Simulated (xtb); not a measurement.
xtb input:

```bash
xtb mol.xyz --gfn 2 --sp --chrg 0 --uhf 2
```
mol.xyz:
```
6

C     -0.04018470     1.15654088     0.00773656
S     -0.05235919    -0.66642908    -0.00484680
H      1.27920297    -0.84038919     0.00081397
H     -1.08380254     1.46636619     0.00449144
H      0.43713012     1.54268855     0.90584820
H      0.44632472     1.55495443    -0.88002423
```

Problem. What final total energy does it print?

Solution. -7.21904 Eh (GFN2-xTB).
